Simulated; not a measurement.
Cartesian coordinates in Å:
```
C 0.939 -0.535 0.776
C 0.299 0.382 -0.250
C -0.852 -0.285 -0.981
S -0.192 1.978 0.477
H 1.777 -0.048 1.275
H 0.211 -0.823 1.540
H 1.300 -1.451 0.298
H 1.058 0.684 -0.980
H -0.511 -1.198 -1.479
H -1.643 -0.564 -0.279
H -1.285 0.379 -1.730
H -1.101 1.479 1.333
```

Total charge 0; spin multiplicity 1.

Question: List the PBE/def2-TZVPP orbital energies in eV. (Estimate.)

Answer: Computed: Occupied: -2395.46, -270.02, -268.81, -268.81, -208.40, -154.58, -154.47, -154.28, -20.42, -17.42, -17.10, -14.24, -11.43, -10.98, -10.26, -9.50, -9.49, -8.53, -8.25, -7.64, -5.48. Lowest empty: -0.39, 0.61, 0.82, 1.51, 1.68, 2.17, 2.47, 2.93.
